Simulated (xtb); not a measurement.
xtb was given this input, for the methyl ethyl ether cation as a quartet (an excited state; the ground state is a doublet), at a fixed geometry not relaxed for this state. Electronic smearing leaves two close-lying levels with occupations of 1.71 and 1.29, so the charges and energy are those of a mix of quartet configurations, not of one pure state:
```
$ xtb mol.xyz --gfn 1 --chrg 1 --uhf 3 --json

# file mol.xyz
12

O      0.02217187    -0.70637156    -0.00891756
C     -0.00191006     0.70379066     0.00906344
C      1.31940794    -1.23577614    -0.00427645
C     -1.44920700     1.16750381     0.00224778
H      0.51537054     1.07502478     0.90896197
H      0.53111673     1.09799856    -0.87167144
H      1.21557456    -2.31874503    -0.01916715
H      1.88715969    -0.91090045    -0.88622004
H      1.87140251    -0.93389025     0.89565558
H     -1.94985378     0.79906787    -0.88859537
H     -1.96544310     0.77632297     0.87429802
H     -1.49244744     2.25298407     0.01587030
```

Problem. Give the Mulliken partial charges (in e) in atom order at the level GFN1-xTB (xtb).

Solution. O1 -0.27, C2 0.24, C3 0.27, C4 0.01, H5 0.10, H6 0.10, H7 0.10, H8 0.06, H9 0.06, H10 0.12, H11 0.12, H12 0.08

Problem. Predict the total energy from GFN1-xTB.

Solution. -14.424287 Ha
